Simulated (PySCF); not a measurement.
Gas-phase reaction: C₄H₈ (cyclic) + 2 Cl₂ = 2 t-C₂H₂Cl₂ + 2 H₂

Computed with PySCF (xtb for GFN2) and rigid-rotor harmonic-oscillator thermochemistry at 1 bar. † marks an energy on the PBE0/def2-TZVP geometry and frequencies; other levels use their own. CCSD(T) freezes the core. 6-31G* has spherical d functions here. All species are closed-shell singlets. B3LYP is the form with VWN-RPA correlation. CCSD(T) isn't extrapolated to the basis-set limit. The harmonic model lacks anharmonicity and excited electronic states, which grow with temperature; levels with a mode under 35 cm⁻¹ are left out.

ΔH° and ΔS° at 298 K: B3LYP/6-31G* -38 kJ, 131 J/K; BLYP/def2-TZVP† -54 kJ, 132 J/K; CCSD(T)/def2-SVP† -32 kJ, 132 J/K; GFN2-xTB 146 kJ, 131 J/K; HF/6-31G* -35 kJ, 129 J/K; HF/def2-TZVP† -20 kJ, 132 J/K.

Question: With the heat capacities included, give log10 K (1 bar) at 500, 1200, 1600, 1800, 2000 K from B3LYP/6-31G*, BLYP/def2-TZVP†, CCSD(T)/def2-SVP†, GFN2-xTB, HF/6-31G*, HF/def2-TZVP†.

Answer: 
| T (K) | B3LYP/6-31G* | BLYP/def2-TZVP† | CCSD(T)/def2-SVP† | GFN2-xTB | HF/6-31G* | HF/def2-TZVP† |
|---|---|---|---|---|---|---|
| 500 | 11.1 | 12.8 | 10.5 | -8.1 | 10.6 | 9.3 |
| 1200 | 9.7 | 10.4 | 9.4 | 1.8 | 9.5 | 9.0 |
| 1600 | 9.5 | 10.0 | 9.3 | 3.7 | 9.3 | 8.9 |
| 1800 | 9.4 | 9.9 | 9.2 | 4.3 | 9.2 | 8.9 |
| 2000 | 9.3 | 9.8 | 9.2 | 4.7 | 9.2 | 8.9 |
